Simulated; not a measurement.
The input, for the program:

```yaml
crystal:
  periodic: [false, false, false]
  atoms:
    - {symbol: Si, position_ang: [0.000000, 0.000000, 0.000000]}
    - {symbol: N, position_ang: [0.000000, 0.000000, 4.918000]}
basis:
  gaussian: {orbitals: 6-31G, occupation: {up: {"A1": 7, "B1": 2, "B2": 2}, down: {"A1": 7, "B1": 1, "B2": 1}}}
total_charge: 1
magnetization: {spin_polarized: false, initial_magnetization: 2}
correlation: {method: fci, electrons: outside_noble_gas}
```

```sh
$ dft run in.yaml --threads 1 --pin off --events-out ev --progress --plain --max-ram 2393MiB
```

Q: Roughly how long does this take on 1 thread of Arm Neoverse V1, shared host, and how much host memory?

A: 2.8 s wall and 0.16 GiB.

```
427 factors; integrals over basis functions are off by at most 5.2e-8 eV
mean field evaluation 1: about -9315.0101 eV, gradient 3.5e1 eV
mean field evaluation 2: about -9322.5821 eV, gradient 1.2e1 eV
mean field evaluation 4: about -9325.7091 eV, gradient 1.8e-1 eV
mean field evaluation 8: about -9325.7776 eV, gradient 6.7e-6 eV
mean field -9325.77762343 eV, -342.7160064220 hartree, gradient 1.1e-6 eV, S^2 2.000000; 0 other end points of the search recorded, 0 dependent functions left out
mean field evaluation 16: about -9161.8067 eV, gradient 5.3e1 eV
unrestricted determinant -9331.66849172 eV, -342.9324918386 hartree, S^2 3.0047
6 core orbitals not correlated: weight in the atoms' cores, before any rotation towards them, 1.000 or more for the frozen orbitals, at most 0.000 for the correlated occupied ones
reference -9325.77762343 eV, -342.7160064220 hartree; 5, 3 occupied and 11, 13 virtual orbitals, 427 factors
state -9333.42212182 eV, -342.9969365563 hartree
Total energy: -9333.42212182 eV, -342.9969365563 hartree
```

Natural occupations: 1.9857 1.9237 1.0260 0.9955 0.9955 0.9689 0.0359 0.0359 0.0110 0.0057 0.0056 0.0056 0.0026 0.0024 0.0000 0.0000.
